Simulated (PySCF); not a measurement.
Species: C4H8F2.
Numbering: `[CH3:1][C@@H:2]([F:3])[C@@H:4]([CH3:5])[F:6]` (hydrogens: H7, H8, H9 on C1; H10 on C2; H11 on C4; H12, H13, H14 on C5)

Vertical excitations from PySCF (density fitting, frozen core in the response, grid level 2 and gas phase unless stated; continuum runs use non-equilibrium linear response for the excitations) on a GFN2-xTB geometry. Reference run:

```
                                   settings    S1, eV (f)    S2, eV (f)    S3, eV (f)    S4, eV (f)    S5, eV (f)    S6, eV (f)  T1, eV (Tamm–Dancoff)  mean α (au)
CAM-B3LYP/def2-SVPD, full TDDFT, 8 singlets  9.05 (0.002)  9.40 (0.022)  9.61 (0.005)  9.63 (0.008)  9.66 (0.006)  9.88 (0.062)                   8.90         51.6
```

What do these settings give: (1) PBE/pcSseg-0, grid level 4, full TDDFT, 3 singlets; (2) WP04/pcJ-1, IEF-PCM cyclohexane, grid level 1, level shift 0.2 Eh, full TDDFT, 1 singlet?

```
                                                                                settings    S1, eV (f)    S2, eV (f)    S3, eV (f)  S4, eV (f)  S5, eV (f)  S6, eV (f)  T1, eV (Tamm–Dancoff)  mean α (au)
                                      PBE/pcSseg-0, grid level 4, full TDDFT, 3 singlets  8.17 (0.003)  8.63 (0.001)  8.69 (0.016)           –           –           –                   8.05         41.4
WP04/pcJ-1, IEF-PCM cyclohexane, grid level 1, level shift 0.2 Eh, full TDDFT, 1 singlet  9.63 (0.005)             –             –           –           –           –                   9.33         47.8
```

(1) S1 moves by -0.88 eV; functional and basis change together, so the shift can't be laid on one. (2) S1 moves by +0.58 eV; functional, basis and environment change together, so the shift can't be laid on one. States are counted by energy in each run and needn't keep their character from row to row.

WP04 was designed for NMR shieldings or shifts; total energies of different functionals aren't comparable.

Give the leading configurations of S1 (H = HOMO, L = LUMO) and the HOMO–LUMO gap of each run.

```tsv
settings	S1 configurations (weight)	S1 (eV)	orbital gap (eV)	S1 − gap (eV)
CAM-B3LYP/def2-SVPD, full TDDFT, 8 singlets	H→L 0.92	9.05	11.89	-2.84
PBE/pcSseg-0, grid level 4, full TDDFT, 3 singlets	H→L 0.99	8.17	8.13	+0.04
WP04/pcJ-1, IEF-PCM cyclohexane, grid level 1, level shift 0.2 Eh, full TDDFT, 1 singlet	H→L 0.98	9.63	10.25	-0.62
```

Where S1 or the frontier orbitals are degenerate, the weights hang on an arbitrary mixing within the set.

Geometry: GFN2-xTB, one conformer.

Conformer computed: `[CH3:1][C@@H:2]([F:3])[C@@H:4]([CH3:5])[F:6]`: C1–C2–C4–C5 49°.

Wall-clock times with 14 atoms in the input: TDDFT CAM-B3LYP/def2-SVPD, 30 s; TDDFT PBE/pcSseg-0, 38 s; TDDFT WP04/pcJ-1, 68 s. They ran on one thread (processor not recorded). Each time covers all that its run computed.
